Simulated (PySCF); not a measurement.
Input for PySCF:
```python
from pyscf import gto, scf, dft

mol = gto.Mole()
mol.atom = '''
    C     0.020962   -0.291180   -1.196607
    C     0.004407    0.004021    0.017111
    H     0.107673   -0.539854   -2.209945
    O    -0.032486    0.282851    1.160865
'''
mol.basis = '6-31g'
mol.charge = 0
mol.spin = 5
mol.verbose = 3
mol.build()

mf = dft.UKS(mol)
mf.xc = 'lda,vwn'
mf.kernel()
mf.analyze()
```

**Question.** What does this run give for the <S^2>, number of basis functions?

**Answer.** 
```
Quantity                   Result
-------------------------  ------
<S^2>                       8.758
number of basis functions      29
```

These values belong to the sextet that the input sets (`mol.spin = 5`), an excited state: the ground state of this radical, HCCO, is a doublet.
